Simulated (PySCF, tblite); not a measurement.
# C₄H₁₀O₂, a complex of two parts: infrared bands, interaction energy, NMR shifts and K edges, part 2 of 4

tblite 0.8.0 and PySCF 2.14.0. Atoms count from 0, parts from 1. Earlier steps stand in the parts before.

## 5. Shielding tensors: PBE0/pcSseg-1

Job settings and geometry (Å):

```
{"job": {"kind": "nmr", "xc": "PBE0", "basis": "pcSseg-1"}, "charge": 0, "multiplicity": 1, "parts": [{"atoms": "0-2", "charge": 0, "multiplicity": 1}, {"atoms": "3-15", "charge": 0, "multiplicity": 1}]}
O      1.232737     0.690475     0.451992
H      0.320204     0.636413     0.163937
H      1.495953    -0.212916     0.684947
C      3.933716    -0.890899     2.115195
C      4.275867    -1.271929     0.663348
C      3.138613    -2.228038     0.265203
O      2.076173    -1.963317     1.160798
C      2.687280    -1.735913     2.415861
H      3.692099     0.168476     2.183853
H      4.741259    -1.113694     2.808971
H      4.273572    -0.391570     0.024283
H      5.244992    -1.759120     0.580915
H      3.457015    -3.274027     0.374019
H      2.769103    -2.071410    -0.747996
H      2.969527    -2.697574     2.867393
H      1.962596    -1.235528     3.057576
```

With the program's defaults for keys left out, this is: GIAO PBE0/pcSseg-1 NMR shielding, non-relativistic, gas phase.

Standard output:

```text
coarse grid: 12720 points
cycle   1  E = -308.3176860068  dE =  5.991e-01  |g| = 8.095e-01  |ddm| = 3.305e+00
cycle   2  E = -308.2333207802  dE =  8.437e-02  |g| = 1.076e+00  |ddm| = 1.220e+00
cycle   3  E = -308.4360667747  dE = -2.027e-01  |g| = 7.160e-02  |ddm| = 7.541e-01
cycle   4  E = -308.4367073187  dE = -6.405e-04  |g| = 4.174e-02  |ddm| = 6.506e-02
cycle   5  E = -308.4370259555  dE = -3.186e-04  |g| = 8.040e-03  |ddm| = 3.130e-02
cycle   6  E = -308.4370354412  dE = -9.486e-06  |g| = 2.372e-03  |ddm| = 5.780e-03
final grid: 120968 points
cycle   7  E = -308.4943231617  dE = -3.255e-05  |g| = 1.215e-02  |ddm| = 2.542e-02
cycle   8  E = -308.4942900145  dE =  3.315e-05  |g| = 1.842e-02  |ddm| = 1.700e-02
cycle   9  E = -308.4943490630  dE = -5.905e-05  |g| = 1.032e-03  |ddm| = 1.080e-02
cycle  10  E = -308.4943492875  dE = -2.246e-07  |g| = 2.584e-04  |ddm| = 1.060e-03
cycle  11  E = -308.4943493011  dE = -1.352e-08  |g| = 5.332e-05  |ddm| = 2.146e-04
cycle  12  E = -308.4943493015  dE = -4.337e-10  |g| = 2.361e-05  |ddm| = 5.333e-05
converged SCF energy = -308.4943493015

GIAO shielding tensors (ppm)
atom      isotropic    diamagn.    paramagn.     s11        s22        s33       span
  0 O      337.839     389.526     -51.687    300.782    343.351    369.383     68.601
  1 H       31.602      35.234      -3.632     23.511     25.611     45.685     22.173
  2 H       28.369      35.797      -7.428     16.426     18.424     50.256     33.830
  3 C      160.052     251.024     -90.972    131.173    172.349    176.634     45.461
  4 C      160.619     250.867     -90.247    130.886    174.081    176.891     46.005
  5 C      115.358     240.638    -125.280     71.072    105.603    169.398     98.327
  6 O      263.329     401.738    -138.409    205.092    255.612    329.282    124.190
  7 C      114.958     240.564    -125.606     71.251    105.615    168.008     96.758
  8 H       29.597      30.788      -1.191     26.072     26.519     36.199     10.127
  9 H       29.973      26.377       3.595     25.367     27.218     37.333     11.967
 10 H       29.626      30.906      -1.280     25.907     26.657     36.314     10.408
 11 H       29.978      26.671       3.307     25.292     27.293     37.350     12.058
 12 H       28.158      28.019       0.139     22.551     26.995     34.927     12.376
 13 H       27.459      31.448      -3.988     23.613     25.734     33.031      9.418
 14 H       28.230      27.553       0.677     22.683     26.964     35.043     12.359
 15 H       27.443      30.558      -3.115     23.696     25.611     33.022      9.326

== part 1 alone, relaxed ==
coarse grid: 2328 points
cycle   1  E = -76.2434216423  dE = -2.838e-03  |g| = 6.485e-01  |ddm| = 1.204e+00
cycle   2  E = -76.1930661226  dE =  5.036e-02  |g| = 8.513e-01  |ddm| = 7.416e-01
cycle   3  E = -76.3169838868  dE = -1.239e-01  |g| = 2.341e-02  |ddm| = 4.312e-01
cycle   4  E = -76.3170734313  dE = -8.954e-05  |g| = 2.852e-03  |ddm| = 1.038e-02
cycle   5  E = -76.3170745897  dE = -1.158e-06  |g| = 3.159e-04  |ddm| = 1.258e-03
final grid: 21952 points
cycle   6  E = -76.3318732682  dE = -7.151e-06  |g| = 2.966e-03  |ddm| = 6.092e-03
cycle   7  E = -76.3318723337  dE =  9.345e-07  |g| = 3.765e-03  |ddm| = 3.075e-03
cycle   8  E = -76.3318746016  dE = -2.268e-06  |g| = 9.243e-05  |ddm| = 1.756e-03
cycle   9  E = -76.3318746031  dE = -1.555e-09  |g| = 5.266e-06  |ddm| = 5.410e-05
cycle  10  E = -76.3318746031  dE = -5.997e-12  |g| = 7.079e-07  |ddm| = 3.893e-06
converged SCF energy = -76.3318746031

GIAO shielding tensors (ppm)
atom      isotropic    diamagn.    paramagn.     s11        s22        s33       span
  0 O      336.085     384.128     -48.043    311.411    340.230    356.616     45.206
  1 H       30.860      30.793       0.067     23.646     25.079     43.856     20.210
  2 H       30.860      30.793       0.067     23.646     25.079     43.856     20.210

== part 2 alone, relaxed ==
coarse grid: 10392 points
cycle   1  E = -232.0492777702  dE =  5.928e-01  |g| = 5.386e-01  |ddm| = 3.069e+00
cycle   2  E = -231.9974390386  dE =  5.184e-02  |g| = 7.690e-01  |ddm| = 1.081e+00
cycle   3  E = -232.1061404605  dE = -1.087e-01  |g| = 7.080e-02  |ddm| = 6.974e-01
cycle   4  E = -232.1069336450  dE = -7.932e-04  |g| = 3.032e-02  |ddm| = 6.232e-02
cycle   5  E = -232.1071446228  dE = -2.110e-04  |g| = 5.885e-03  |ddm| = 2.660e-02
cycle   6  E = -232.1071518314  dE = -7.209e-06  |g| = 3.149e-04  |ddm| = 4.749e-03
final grid: 99016 points
cycle   7  E = -232.1495441975  dE = -2.363e-05  |g| = 1.121e-02  |ddm| = 2.232e-02
cycle   8  E = -232.1495194021  dE =  2.480e-05  |g| = 1.620e-02  |ddm| = 1.640e-02
cycle   9  E = -232.1495689601  dE = -4.956e-05  |g| = 1.154e-03  |ddm| = 9.959e-03
cycle  10  E = -232.1495692456  dE = -2.855e-07  |g| = 1.831e-04  |ddm| = 1.159e-03
cycle  11  E = -232.1495692522  dE = -6.577e-09  |g| = 3.139e-05  |ddm| = 1.683e-04
cycle  12  E = -232.1495692524  dE = -1.897e-10  |g| = 1.025e-05  |ddm| = 3.737e-05
converged SCF energy = -232.1495692524

GIAO shielding tensors (ppm)
atom      isotropic    diamagn.    paramagn.     s11        s22        s33       span
  0 C      159.268     248.874     -89.606    130.284    171.150    176.368     46.084
  1 C      160.106     249.294     -89.187    129.809    173.800    176.710     46.901
  2 C      115.203     244.685    -129.482     71.151    105.103    169.355     98.204
  3 O      268.512     395.882    -127.370    200.576    255.685    349.276    148.699
  4 C      114.801     245.175    -130.374     71.395    105.310    167.699     96.304
  5 H       29.919      30.409      -0.490     24.758     27.810     37.189     12.431
  6 H       30.021      30.306      -0.285     25.653     27.503     36.907     11.254
  7 H       29.871      30.407      -0.536     24.866     27.689     37.058     12.192
  8 H       30.025      30.454      -0.429     25.530     27.626     36.919     11.389
  9 H       28.177      29.542      -1.365     22.643     27.356     34.532     11.889
 10 H       27.486      28.967      -1.481     23.085     26.154     33.218     10.134
 11 H       28.286      29.701      -1.415     22.820     27.350     34.688     11.869
 12 H       27.514      29.005      -1.491     23.168     26.108     33.267     10.099
```

Run time: 17 s. Hardware: 1 thread of Intel Xeon 6975P-C, shared host; peak memory 0.73 GiB.

The references, computed at this level on geometries of the same kind, shield at (ppm): 1H TMS 31.72, 13C TMS 186.9, 17O H2O 336.1. Their shielding less the atom's gives the shift. The references are single molecules in the gas phase, so shifts against H2O, NH3, PH3, H3PO4 or CFCl3 are not on the usual liquid scales and can be off by tens of ppm.

```
atoms                          environment  σ (ppm)  δ (ppm)
   C7           carbon bonded to C, O, 2 H    115.0     72.0
   C5           carbon bonded to C, O, 2 H    115.4     71.6
   C3            carbon bonded to 2 C, 2 H    160.1     26.9
   C4            carbon bonded to 2 C, 2 H    160.6     26.3
  H15  hydrogen on a carbon bonded to C, O    27.44     4.27
  H13  hydrogen on a carbon bonded to C, O    27.46     4.26
  H12  hydrogen on a carbon bonded to C, O    28.16     3.56
  H14  hydrogen on a carbon bonded to C, O    28.23     3.49
   H2                hydrogen on an oxygen    28.37     3.35
   H8   hydrogen on a carbon bonded to 2 C    29.60     2.12
  H10   hydrogen on a carbon bonded to 2 C    29.63     2.09
   H9   hydrogen on a carbon bonded to 2 C    29.97     1.74
  H11   hydrogen on a carbon bonded to 2 C    29.98     1.74
   H1                hydrogen on an oxygen    31.60     0.11
   O6                 oxygen bonded to 2 C    263.3     72.8
   O0                 oxygen bonded to 2 H    337.8     -1.8
```

Charges from the same density, by scheme (e):

```
atoms  Mulliken    IAO  Hirshfeld  ESP fit
   O0     -0.49  -0.73      -0.35    -0.77
   C3     -0.27  -0.29      -0.07    -0.08
   C4     -0.27  -0.29      -0.07    -0.10
   C5      0.05  -0.06       0.00     0.03
   O6     -0.54  -0.38      -0.12    -0.41
   C7      0.04  -0.06       0.00     0.05
```

Mayer bond orders: C3–C4 1.03, C4–C5 1.04, C5–O6 0.90, O6–C7 0.90, C7–C3 1.04.

Ring of atoms C3, C4, C5, O6, C7: NICS(0) -8.1, NICS(1) -3.9, NICS(1)zz -9.2 ppm (means of both faces).

What binding changes (parts relaxed alone, same level, their own basis):

```
atom  σ alone (ppm)  σ in the cluster  shift on binding (ppm)
  O6         268.51            263.33                   +5.18
  O0         336.09            337.84                   -1.75
  C3         159.27            160.05                   -0.78
  C4         160.11            160.62                   -0.51
  C7         114.80            114.96                   -0.16
  H2          30.86             28.37                   +2.49
  H1          30.86             31.60                   -0.74
  H8          29.92             29.60                   +0.32
 H10          29.87             29.63                   +0.25
```

## 6. K-edge absorption: BHandHLYP/aug-pcX-1+pcseg-1

The job, as its differences from that of step 5:

```diff
@@ -1,2 +1,2 @@
-{"job": {"kind": "nmr", "xc": "PBE0", "basis": "pcSseg-1"}, "charge": 0, "multiplicity": 1, "parts": [{"atoms": "0-2", "charge": 0, "multiplicity": 1}, {"atoms": "3-15", "charge": 0, "multiplicity": 1}]}
+{"job": {"kind": "xas", "xc": "BHandHLYP", "basis": {"default": "aug-pcX-1", "H": "pcseg-1"}}, "charge": 0, "multiplicity": 1, "parts": [{"atoms": "0-2", "charge": 0, "multiplicity": 1}, {"atoms": "3-15", "charge": 0, "multiplicity": 1}]}
 O      1.232737     0.690475     0.451992
```

With the program's defaults for keys left out, this is: core-valence-separated TDA BHandHLYP/aug-pcX-1 H:pcseg-1, K edges, non-relativistic, gas phase.

Standard output:

```text
coarse grid: 12720 points
cycle   1  E = -308.5210153378  dE =  6.777e-01  |g| = 7.428e-01  |ddm| = 4.279e+00
cycle   2  E = -308.5092197092  dE =  1.180e-02  |g| = 8.258e-01  |ddm| = 1.326e+00
cycle   3  E = -308.6221279877  dE = -1.129e-01  |g| = 5.153e-02  |ddm| = 6.981e-01
cycle   4  E = -308.6225775414  dE = -4.496e-04  |g| = 1.894e-02  |ddm| = 7.836e-02
cycle   5  E = -308.6226470102  dE = -6.947e-05  |g| = 7.847e-03  |ddm| = 2.794e-02
cycle   6  E = -308.6226587885  dE = -1.178e-05  |g| = 1.616e-03  |ddm| = 8.648e-03
cycle   7  E = -308.6226592087  dE = -4.202e-07  |g| = 4.903e-04  |ddm| = 1.525e-03
final grid: 120968 points
cycle   8  E = -308.6690791917  dE = -9.084e-05  |g| = 3.798e-03  |ddm| = 8.152e-02
cycle   9  E = -308.6690796303  dE = -4.387e-07  |g| = 3.319e-03  |ddm| = 8.538e-03
cycle  10  E = -308.6690818673  dE = -2.237e-06  |g| = 5.038e-04  |ddm| = 3.846e-03
cycle  11  E = -308.6690819010  dE = -3.365e-08  |g| = 2.781e-04  |ddm| = 6.444e-04
cycle  12  E = -308.6690819159  dE = -1.491e-08  |g| = 2.545e-05  |ddm| = 2.611e-04
cycle  13  E = -308.6690819161  dE = -2.755e-10  |g| = 6.823e-06  |ddm| = 5.470e-05
converged SCF energy = -308.6690819161

C K edge
   eV          f      from atoms
  285.562   0.00916   C4 C3
  285.574   0.02302   C3 C4
  286.075   0.01742   C4
  286.128   0.02407   C3
  286.641   0.00587   C4
  286.646   0.00501   C3
  286.708   0.03480   C5
  286.731   0.02977   C7
  286.764   0.00110   C4
  286.769   0.00259   C3
  287.329   0.02616   C5
  287.351   0.00680   C3 C7
  287.358   0.02919   C7 C3
  287.388   0.00625   C4
  287.399   0.02038   C5
  287.425   0.02622   C7
  287.642   0.00101   C4
  287.648   0.00084   C3
  287.696   0.00440   C3
  287.727   0.00472   C4

O K edge
   eV          f      from atoms
  531.813   0.01858   O0
  533.841   0.01784   O0
  533.944   0.00743   O0
  533.953   0.00115   O6
  534.126   0.00637   O0
  534.345   0.03650   O6
  534.421   0.01218   O6
  534.485   0.00941   O0
  534.816   0.00578   O6
  534.818   0.00545   O0
  534.843   0.00314   O0
  534.985   0.00277   O6

== part 1 alone, relaxed ==
coarse grid: 2328 points
cycle   1  E = -76.3137954993  dE = -6.777e-02  |g| = 5.601e-01  |ddm| = 1.226e+00
cycle   2  E = -76.2985807509  dE =  1.521e-02  |g| = 6.535e-01  |ddm| = 7.443e-01
cycle   3  E = -76.3695025171  dE = -7.092e-02  |g| = 2.357e-02  |ddm| = 3.992e-01
cycle   4  E = -76.3695960982  dE = -9.358e-05  |g| = 3.420e-03  |ddm| = 1.235e-02
cycle   5  E = -76.3695986164  dE = -2.518e-06  |g| = 3.939e-04  |ddm| = 1.919e-03
final grid: 21952 points
cycle   6  E = -76.3770312248  dE = -1.872e-05  |g| = 1.253e-03  |ddm| = 8.145e-03
cycle   7  E = -76.3770313401  dE = -1.153e-07  |g| = 8.131e-04  |ddm| = 8.474e-04
cycle   8  E = -76.3770314305  dE = -9.039e-08  |g| = 3.221e-04  |ddm| = 6.462e-04
cycle   9  E = -76.3770314488  dE = -1.829e-08  |g| = 1.845e-05  |ddm| = 1.639e-04
cycle  10  E = -76.3770314490  dE = -2.181e-10  |g| = 2.098e-06  |ddm| = 3.282e-05
converged SCF energy = -76.3770314490

O K edge
   eV          f      from atoms
  531.925   0.01982   O0
  533.289   0.04115   O0
  535.138   0.01336   O0
  535.365   0.00547   O0
  536.783   0.00450   O0
  539.732   0.00630   O0
  542.908   0.00210   O0
  543.375   0.00000   O0

== part 2 alone, relaxed ==
coarse grid: 10392 points
cycle   1  E = -232.1872660002  dE =  7.240e-01  |g| = 5.237e-01  |ddm| = 3.978e+00
cycle   2  E = -232.1821159274  dE =  5.150e-03  |g| = 5.896e-01  |ddm| = 8.456e-01
cycle   3  E = -232.2406270932  dE = -5.851e-02  |g| = 5.556e-02  |ddm| = 4.518e-01
cycle   4  E = -232.2411267035  dE = -4.996e-04  |g| = 2.061e-02  |ddm| = 7.515e-02
cycle   5  E = -232.2412209626  dE = -9.426e-05  |g| = 5.180e-03  |ddm| = 2.719e-02
cycle   6  E = -232.2412270846  dE = -6.122e-06  |g| = 5.098e-04  |ddm| = 7.210e-03
final grid: 99016 points
cycle   7  E = -232.2803579181  dE = -7.043e-05  |g| = 3.486e-03  |ddm| = 6.375e-02
cycle   8  E = -232.2803583433  dE = -4.252e-07  |g| = 2.989e-03  |ddm| = 8.282e-03
cycle   9  E = -232.2803603024  dE = -1.959e-06  |g| = 3.419e-04  |ddm| = 3.681e-03
cycle  10  E = -232.2803603159  dE = -1.347e-08  |g| = 2.213e-04  |ddm| = 5.085e-04
cycle  11  E = -232.2803603246  dE = -8.682e-09  |g| = 1.523e-05  |ddm| = 1.876e-04
cycle  12  E = -232.2803603246  dE = -6.406e-11  |g| = 4.533e-06  |ddm| = 2.989e-05
converged SCF energy = -232.2803603246

C K edge
   eV          f      from atoms
  285.499   0.00940   C1 C0
  285.508   0.01985   C0 C1
  285.869   0.01171   C1
  285.890   0.03588   C0
  286.563   0.00401   C1
  286.573   0.00438   C0
  286.647   0.02952   C2
  286.668   0.02411   C4
  286.753   0.00072   C1
  286.758   0.00186   C0
  287.205   0.02669   C2
  287.224   0.03037   C4
  287.343   0.01818   C2
  287.349   0.00836   C0
  287.376   0.02255   C4
  287.379   0.00302   C1
  287.636   0.00105   C1
  287.647   0.00016   C0
  287.735   0.00817   C0
  287.756   0.00621   C1

O K edge
   eV          f      from atoms
  533.661   0.00110   O3
  534.022   0.02722   O3
  534.089   0.01090   O3
  534.407   0.00260   O3
  534.478   0.00488   O3
  534.868   0.01570   O3
  535.246   0.00440   O3
  535.339   0.00459   O3
```

It took 26 s on 1 thread of Intel Xeon 6975P-C, shared host; peak memory 1 GiB.

(Part 2 of 4 ends here.)
